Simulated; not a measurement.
A geometry relaxed with r2SCAN-D4/def2-TZVP, charge 0, multiplicity 2:

```xyz
2

O      0.4878     0.0000     0.0000
H     -0.4878     0.0000     0.0000
```

Write the SMILES and the bond lengths and angles.

`[OH]`
Bonds (Å): O1–H2 0.976.
